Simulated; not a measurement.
Consider the formal loss of a carbene: `CC1(F)C=N1` → `FC1C=N1` + `[CH2]` (triplet).

Isolated molecules relaxed with PBE0-D4/def2-TZVP; ΔE leaves out vibrations. CBS: MP2 limit from def2 TZ/QZ plus the TZ coupled-cluster correction, frozen cores. This one scheme is used for every species. Functionals use def2-TZVPP. Triplets are unrestricted, without spin–orbit coupling.

**Question.** Is it downhill or uphill in electronic energy at CCSD(T)/CBS, and by how much? (Best estimate.)

**Answer.** The calculation gave: Uphill: ΔE = +109.7 kcal/mol.

**Question.** What do these levels give: revPBE-D4, PBE, CAM-B3LYP, SCS-MP2/def2-TZVPP, HF/def2-QZVPP, CCSD/CBS(def2)? (An estimate is asked.)

**Answer.** The program gave: revPBE-D4 107.6, PBE 109.5, CAM-B3LYP 107.9, SCS-MP2/def2-TZVPP 110.0, HF/def2-QZVPP 74.3, CCSD/CBS(def2) 107.0 kcal/mol.

Largest T1 diagnostic among the species: 0.012.

In def2-TZVPP, CCSD(T) changes the Hartree–Fock value by +32.5 kcal/mol (the triples alone add +2.7 kcal/mol) and MP2 changes it by +35.8 kcal/mol. Leaving LDA and LC-ωPBE aside and taking each functional with its dispersion term where it has one, the values, not all of them listed here, spread over 8.6 kcal/mol, from r2SCAN0-D4 to ωB97X-V. LDA lies +18.3 kcal/mol from PBE without D4.

Wall-clock times of runs on species here (3 to 9 atoms): revPBE-D4/def2-TZVPP single point (3 runs), 0.46 to 1.8 s each; PBE0-D4/def2-TZVP vibrational analysis (3 runs), 1.9 s to 1.9 min each. They ran on 2 threads of various AMD EPYC, Arm Neoverse and Intel Xeon processors. The hosts were shared with other jobs. The program was a development build.
